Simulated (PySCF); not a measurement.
# SiH4O2 (Si(OH)2H2), run twice

Wanted: the energy of SiH4O2 (Si(OH)2H2), SCS-MP2/x2c-SVPall (sfX2C, density fitting with def2-universal-jkfit).

The calculation is run with PySCF 2.14.0.

4 further runs of the same task are left out: 4 that didn't finish.

**1. Starting point**

The species is SiH4O2 (7 atoms), meant as a singlet with charge 0. SMILES: `[H][Si]([H])(O)O`. The shape is that of a GFN2-xTB optimisation. This is one conformer, not always the lowest.

Bond lengths: Si1–O2 1.634 Å, Si1–O4 1.617 Å, O2–H3 0.951 Å, O4–H5 0.954 Å, Si1–H6 1.456 Å, Si1–H7 1.462 Å. Angles: O2–Si1–O4 105.5°, Si1–O2–H3 120.5°, O2–Si1–H6 111.7°, O2–Si1–H7 109.2°, O4–Si1–H6 106.2°, O4–Si1–H7 110.7°, Si1–O4–H5 119.4°, H6–Si1–H7 113.2°.

**2. First attempt**

input.py reads:

```python
# Si(OH)2H2
from pyscf import gto, mp

mol = gto.M(
    atom='''
Si  -0.252250   0.063680  -0.346570
O   -0.197710   0.044490   1.286260
H    0.002290   0.044490   1.386260
O    1.284180  -0.072860  -0.831830
H    1.933660  -0.433900  -0.234220
H   -0.726770   1.342670  -0.855030
H   -1.045380  -1.071130  -0.815180
''',
    verbose=4,
    basis='x2c-svpall',
    charge=0,
    symmetry=True,
    max_memory=1860,
)

hf = mol.RHF()
hf = hf.x2c()
hf = hf.density_fit(auxbasis='def2-universal-jkfit')
hf.max_cycle = 67
hf.kernel()

pt = mp.MP2(hf, frozen=7).run()
e_tot = hf.e_tot + 1.2 * pt.e_corr_os + pt.e_corr_ss / 3
print(f'total energy: {e_tot:.8f} hartree')
```

Launch:

```
$ OMP_NUM_THREADS=1 python input.py
```

Standard output:

```text
PySCF version 2.14.0

[INPUT] num. atoms = 7
[INPUT] num. electrons = 34
[INPUT] charge = 0
[INPUT] spin (= nelec alpha-beta = 2S) = 0
[INPUT] symmetry True subgroup None
[INPUT] Mole.unit = angstrom
[INPUT] Symbol           X                Y                Z      unit          X                Y                Z       unit  Magmom
[INPUT]  1 Si    -0.252250000000   0.063680000000  -0.346570000000 AA   -0.476683414922   0.120337759612  -0.654922382991 Bohr   0.0
[INPUT]  2 O     -0.197710000000   0.044490000000   1.286260000000 AA   -0.373617752088   0.084073915282   2.430679124983 Bohr   0.0
[INPUT]  3 H      0.002290000000   0.044490000000   1.386260000000 AA    0.004327472825   0.084073915282   2.619651737440 Bohr   0.0
[INPUT]  4 O      1.284180000000  -0.072860000000  -0.831830000000 AA    2.426748494644  -0.137685445436  -1.571930882197 Bohr   0.0
[INPUT]  5 H      1.933660000000  -0.433900000000  -0.234220000000 AA    3.654087818026  -0.819952165449  -0.442611652896 Bohr   0.0
[INPUT]  6 H     -0.726770000000   1.342670000000  -0.855030000000 AA   -1.373396255550   2.537278575670  -1.615772528287 Bohr   0.0
[INPUT]  7 H     -1.045380000000  -1.071130000000  -0.815180000000 AA   -1.975481896098  -2.024142343805  -1.540466942223 Bohr   0.0

nuclear repulsion = 138.188787578026
point group symmetry = C1
symmetry origin: [0. 0. 0.]
symmetry axis x: [1. 0. 0.]
symmetry axis y: [0. 1. 0.]
symmetry axis z: [0. 0. 1.]
num. orbitals of irrep A = 66
number of shells = 17
number of NR pGTOs = 112
number of NR cGTOs = 66
basis = x2c-svpall
ecp = {}

******** <class 'pyscf.df.df_jk.DFsfX2C1eRHF'> ********
method = DFsfX2C1eRHF
initial guess = minao
damping factor = 0
level_shift factor = 0
DIIS = <class 'pyscf.scf.diis.CDIIS'>
diis_start_cycle = 1
diis_space = 8
diis_damp = 0
SCF conv_tol = 1e-09
SCF conv_tol_grad = None
SCF max_cycles = 67
direct_scf = False

******** <class 'pyscf.x2c.sfx2c1e.SpinFreeX2CHelper'> ********
approx = 1e
xuncontract = 1
Set gradient conv threshold to 3.16228e-05
Initial guess from minao.
******** <class 'pyscf.df.df.DF'> ********
auxbasis = def2-universal-jkfit
init E= -436.218685248357
  HOMO = -0.375152458105893  LUMO = 0.067461232304348  gap/eV = 12.04413
cycle= 1 E= -434.257093020731  delta_E= 1.96  |g|= 1.16  |ddm|=    5
  HOMO = -0.370725860367685  LUMO = 0.151401772868951  gap/eV = 14.20782
cycle= 2 E= -434.420058735628  delta_E= -0.163  |g|= 0.666  |ddm|= 1.68
  HOMO = -0.46565124537012  LUMO = 0.150976737719487  gap/eV = 16.77930
cycle= 3 E= -434.488879845788  delta_E= -0.0688  |g|= 0.051  |ddm|= 0.712
  HOMO = -0.461588336520171  LUMO = 0.15624427047943  gap/eV = 16.81208
cycle= 4 E= -434.489804895098  delta_E= -0.000925  |g|= 0.008  |ddm|= 0.0907
  HOMO = -0.462058534726385  LUMO = 0.155583651887152  gap/eV = 16.80690
cycle= 5 E= -434.489829331314  delta_E= -2.44e-05  |g|= 0.00213  |ddm|= 0.0178
  HOMO = -0.462258049840582  LUMO = 0.155472669235065  gap/eV = 16.80931
cycle= 6 E= -434.489830962428  delta_E= -1.63e-06  |g|= 0.000938  |ddm|= 0.00366
  HOMO = -0.46220514229481  LUMO = 0.155503773272191  gap/eV = 16.80872
cycle= 7 E= -434.489831225402  delta_E= -2.63e-07  |g|= 0.000196  |ddm|= 0.00152
  HOMO = -0.462205966993745  LUMO = 0.155500141128634  gap/eV = 16.80864
cycle= 8 E= -434.489831245858  delta_E= -2.05e-08  |g|= 3.33e-05  |ddm|= 0.000495
  HOMO = -0.462201271763689  LUMO = 0.155502048008643  gap/eV = 16.80856
cycle= 9 E= -434.48983124653  delta_E= -6.72e-10  |g|= 7.21e-06  |ddm|= 8.22e-05
  HOMO = -0.462201906251938  LUMO = 0.155501703714528  gap/eV = 16.80857
Extra cycle  E= -434.489831246558  delta_E= -2.71e-11  |g|= 3e-06  |ddm|= 1.19e-05
converged SCF energy = -434.489831246558

******** <class 'pyscf.mp.dfmp2.DFRMP2'> ********
nocc = 10, nmo = 59
frozen orbitals 7
E(DFRMP2) = -434.948957701551  E_corr = -0.459126454993981
E(SCS-DFRMP2) = -434.942065590188  E_corr = -0.452234343630641
E_corr(same-spin) = -0.113904695033235
E_corr(oppo-spin) = -0.345221759960747
total energy: -434.94206559 hartree
```

It took 1.1 s on 1 thread of AMD EPYC 7R43 (Zen 3), shared host; peak memory 0.14 GiB.

**3. Diagnosis**

It ran to the end. The result can't be trusted all the same.

The fault: two atoms lie on top of or far too near each other. As the program read them, the closest atoms are 0.22 Å apart, against 0.95 Å in the sound input.

**4. The mended input**

mol.sdf reads:

```

     RDKit          3D

  7  6  0  0  0  0  0  0  0  0999 V2000
   -0.2522    0.0637   -0.3466 Si  0  0  0  0  0  4  0  0  0  0  0  0
   -0.1977    0.0445    1.2863 O   0  0  0  0  0  0  0  0  0  0  0  0
   -0.9957    0.1270    1.7966 H   0  0  0  0  0  0  0  0  0  0  0  0
    1.2842   -0.0729   -0.8318 O   0  0  0  0  0  0  0  0  0  0  0  0
    1.9337   -0.4339   -0.2342 H   0  0  0  0  0  0  0  0  0  0  0  0
   -0.7268    1.3427   -0.8550 H   0  0  0  0  0  0  0  0  0  0  0  0
   -1.0454   -1.0711   -0.8152 H   0  0  0  0  0  0  0  0  0  0  0  0
  2  1  1  0
  3  2  1  0
  4  1  1  0
  5  4  1  0
  6  1  1  0
  7  1  1  0
M  END
$$$$
```

run.py reads:

```python
from pyscf import gto, mp
from rdkit import Chem

rd = Chem.MolFromMolFile('mol.sdf', removeHs=False, sanitize=False)
xyz = rd.GetConformer().GetPositions()
geom = [(a.GetSymbol(), tuple(x)) for a, x in zip(rd.GetAtoms(), xyz)]
for s, x in geom:
    print('%-2s %12.6f %12.6f %12.6f' % (s, *x))

system = gto.Mole()
system.atom = geom
system.symmetry = True
system.charge = 0
system.basis = 'x2c-svpall'
system.verbose = 4
system.spin = 0
system.max_memory = 1860
system.build()

mf = system.RHF()
mf = mf.sfx2c1e()
mf = mf.density_fit(auxbasis='def2-universal-jkfit')
mf.kernel()

pt = mp.MP2(mf, frozen=7).run()
etot = mf.e_tot + 1.2 * pt.e_corr_os + pt.e_corr_ss / 3
print('E(%s) = %.9f' % ('SCS-MP2', etot))
```

Launch:

```
$ OMP_NUM_THREADS=1 python run.py
```

Standard output:

```text
Si    -0.252200     0.063700    -0.346600
O     -0.197700     0.044500     1.286300
H     -0.995700     0.127000     1.796600
O      1.284200    -0.072900    -0.831800
H      1.933700    -0.433900    -0.234200
H     -0.726800     1.342700    -0.855000
H     -1.045400    -1.071100    -0.815200

PySCF version 2.14.0

[INPUT] num. atoms = 7
[INPUT] num. electrons = 34
[INPUT] charge = 0
[INPUT] spin (= nelec alpha-beta = 2S) = 0
[INPUT] symmetry True subgroup None
[INPUT] Mole.unit = angstrom
[INPUT] Symbol           X                Y                Z      unit          X                Y                Z       unit  Magmom
[INPUT]  1 Si    -0.252200000000   0.063700000000  -0.346600000000 AA   -0.476588928615   0.120375554135  -0.654979074774 Bohr   0.0
[INPUT]  2 O     -0.197700000000   0.044500000000   1.286300000000 AA   -0.373598854827   0.084092812543   2.430754714028 Bohr   0.0
[INPUT]  3 H     -0.995700000000   0.127000000000   1.796600000000 AA   -1.881600302229   0.239995217820   3.395081955394 Bohr   0.0
[INPUT]  4 O      1.284200000000  -0.072900000000  -0.831800000000 AA    2.426786289166  -0.137761034481  -1.571874190413 Bohr   0.0
[INPUT]  5 H      1.933700000000  -0.433900000000  -0.234200000000 AA    3.654163407071  -0.819952165449  -0.442573858373 Bohr   0.0
[INPUT]  6 H     -0.726800000000   1.342700000000  -0.855000000000 AA   -1.373452947334   2.537335267454  -1.615715836503 Bohr   0.0
[INPUT]  7 H     -1.045400000000  -1.071100000000  -0.815200000000 AA   -1.975519690620  -2.024085652022  -1.540504736745 Bohr   0.0

nuclear repulsion = 122.217892338676
point group symmetry = C1
symmetry origin: [0. 0. 0.]
symmetry axis x: [1. 0. 0.]
symmetry axis y: [0. 1. 0.]
symmetry axis z: [0. 0. 1.]
num. orbitals of irrep A = 66
number of shells = 17
number of NR pGTOs = 112
number of NR cGTOs = 66
basis = x2c-svpall
ecp = {}

******** <class 'pyscf.df.df_jk.DFsfX2C1eRHF'> ********
method = DFsfX2C1eRHF
initial guess = minao
damping factor = 0
level_shift factor = 0
DIIS = <class 'pyscf.scf.diis.CDIIS'>
diis_start_cycle = 1
diis_space = 8
diis_damp = 0
SCF conv_tol = 1e-09
SCF conv_tol_grad = None
SCF max_cycles = 50
direct_scf = False

******** <class 'pyscf.x2c.sfx2c1e.SpinFreeX2CHelper'> ********
approx = 1e
xuncontract = 1
Set gradient conv threshold to 3.16228e-05
[... 1 set-up line as earlier in the session ...]
******** <class 'pyscf.df.df.DF'> ********
auxbasis = def2-universal-jkfit
init E= -441.647858444363
  HOMO = -0.35907484074116  LUMO = 0.0824926715231875  gap/eV = 12.01566
cycle= 1 E= -441.465828904322  delta_E= 0.182  |g|= 0.651  |ddm|= 2.35
  HOMO = -0.410798399754918  LUMO = 0.161748866185724  gap/eV = 15.57980
cycle= 2 E= -441.530307732097  delta_E= -0.0645  |g|= 0.357  |ddm|= 0.669
  HOMO = -0.446942291584604  LUMO = 0.161710580656196  gap/eV = 16.56229
cycle= 3 E= -441.553850218731  delta_E= -0.0235  |g|= 0.0424  |ddm|= 0.257
  HOMO = -0.442451217635181  LUMO = 0.167921498517044  gap/eV = 16.60909
cycle= 4 E= -441.554396358278  delta_E= -0.000546  |g|= 0.00607  |ddm|= 0.0555
  HOMO = -0.443247566576121  LUMO = 0.167313081270529  gap/eV = 16.61420
cycle= 5 E= -441.554413589668  delta_E= -1.72e-05  |g|= 0.0011  |ddm|= 0.0127
  HOMO = -0.443306835657427  LUMO = 0.167293111932121  gap/eV = 16.61527
cycle= 6 E= -441.55441422636  delta_E= -6.37e-07  |g|= 0.000429  |ddm|= 0.00245
  HOMO = -0.443323044110516  LUMO = 0.167274096898522  gap/eV = 16.61519
cycle= 7 E= -441.554414281888  delta_E= -5.55e-08  |g|= 0.00014  |ddm|= 0.000533
  HOMO = -0.443328803077198  LUMO = 0.167274390222306  gap/eV = 16.61536
cycle= 8 E= -441.55441429098  delta_E= -9.09e-09  |g|= 2.76e-05  |ddm|= 0.000253
  HOMO = -0.443324565319805  LUMO = 0.167275114934902  gap/eV = 16.61526
cycle= 9 E= -441.554414291408  delta_E= -4.27e-10  |g|= 6.69e-06  |ddm|= 5.1e-05
  HOMO = -0.443325081942454  LUMO = 0.16727479236769  gap/eV = 16.61527
Extra cycle  E= -441.554414291431  delta_E= -2.36e-11  |g|= 2.82e-06  |ddm|= 1.03e-05
converged SCF energy = -441.554414291431

******** <class 'pyscf.mp.dfmp2.DFRMP2'> ********
nocc = 10, nmo = 59
frozen orbitals 7
E(DFRMP2) = -442.02705196526  E_corr = -0.472637673829192
E(SCS-DFRMP2) = -442.020564544671  E_corr = -0.466150253239827
E_corr(same-spin) = -0.116555717717543
E_corr(oppo-spin) = -0.356081956111649
E(SCS-MP2) = -442.020564545
```

It took 1.2 s on 1 thread of AMD EPYC 7R43 (Zen 3), shared host; peak memory 0.16 GiB.

**5. Summary of results**

At SCS-MP2/x2c-SVPall (sfX2C, density fitting with def2-universal-jkfit):

| quantity | value |
| --- | --- |
| total energy | -442.02056 Eh |
| dipole moment (Hartree–Fock density) | 1.90 D |
| HOMO energy (Hartree–Fock orbitals) | -12.06 eV |
| LUMO energy (Hartree–Fock orbitals) | 4.55 eV |
| HOMO–LUMO gap (Hartree–Fock orbitals) | 16.62 eV |
| correlation energy (7 core orbitals frozen) | -466.2 mEh |

The first attempt's energy was +192.616 eV off this one. Mulliken charges of the mean-field density run from -0.56 on O2 to +1.10 on Si1.
